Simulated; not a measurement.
Rutile PbO2 was calculated with PBE (PAW).

A relaxed, unreconstructed slab of the (110) face has 24 atoms, two equal faces of 24.748 Å² each and an energy of -104308.1909 eV. A bulk cell of 12 atoms with the same orientation and in-plane k mesh has -52154.9648 eV. Energies are extrapolated to zero smearing.

Run with plane-wave cutoff 500 eV, 14×6×1 k mesh (along the axes of the cell as run), Fermi–Dirac smearing 0.05 eV, scalar-relativistic PAW data made under PBE.

Worked out: γ = (E_slab − N E_bulk per atom)/2A = [-104308.1909 − 24 × (-52154.9648/12)]/(2 × 24.748) = 0.0351 eV/Å². With 16.022 J/m² per eV/Å² this is 0.56 J/m², or 0.87 eV per surface cell and face.
